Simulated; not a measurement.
Input file:

```yaml
crystal:
  periodic: [false, false, false]
  atoms:
    - {symbol: Si, position_ang: [0.000000, 0.000000, 0.000000]}
    - {symbol: As, position_ang: [0.000000, 0.000000, 3.763000]}
basis:
  gaussian: {orbitals: STO-3G}
total_charge: 1
magnetization: {spin_polarized: false}
correlation: {method: sc_nevpt2, electrons: outside_noble_gas, diis_vectors: 12}
```

```sh
$ dft run in.yaml --threads 1 --pin off --events-out ev --progress --plain --max-ram 2393MiB
```

Question: How does this run end?

Answer: Refused. The settings were drawn as a stress test.
```
Error: "diis_vectors" apply only to coupled cluster; leave them out
```

Timing: the CCSD(T)/STO-3G run behind this (2 atoms in its input) lasted 0.03 s of wall time on one thread of Arm Neoverse V2. The host was shared with other jobs. The program was a development build.
